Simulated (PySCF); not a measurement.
# Shifts of the heteroatoms

Numbering as in the mapped SMILES `[CH2:1]=[N:2][C:3]#[N:4]`. Hydrogens are named by the atom that carries them. Ha(C1) is cis to C3; Hb(C1) is trans to C3.

- J couplings at B3LYP/pcJ-1
- GFN2-xTB geometry
- shielding tensors at PBE0/pcSseg-1 (GIAO)
- run in PySCF
- a single conformation, non-relativistic, in vacuum

Question: Where does 15N resonate?

Answer: 
```tsv
atoms	environment	σ (ppm)	δ (ppm)
N2	imine nitrogen	-97.7	-58.1
N4	nitrile nitrogen	-72.8	-81.0
```

Shieldings were converted by a linear fit to measured shifts: 15N: δ = -148.07 − 0.921σ (rms 6.3 ppm, 71 shifts vs CH3NO2, solution or neat liquid). A few per cent of atoms miss by over 2 rms, more outside the fitted compound classes. Couplings are scaled by factors fitted to measured values: 2J(H,H) × 0.95 (rms 1.3 Hz); all others are unscaled and can be 10–30 % off.

Couplings (the largest are listed; each averaged over equivalent pairs): 1J(C3,N4) = -21.4 Hz, 1J(N2,C3) = -20.7 Hz, 1J(C1,N2) = -15.0 Hz, 2J(N2,Hb(C1)) = -13.4 Hz, 2J(N2,N4) = -5.4 Hz, 2J(N2,Ha(C1)) = 4.3 Hz, 3J(C1,N4) = -2.3 Hz. Signs are for 15N, whose magnetogyric ratio is negative.

On a 600 MHz spectrometer 15N resonates near 60.8 MHz, so 1 ppm is 60.8 Hz.

Wall time of the runs with 6 atoms in the input: PBE0/pcSseg-1 NMR shielding, 5.5 s; B3LYP/pcJ-1 indirect spin-spin coupling, 8.3 s. They ran on one thread (processor not recorded). This isn't a like-for-like benchmark.
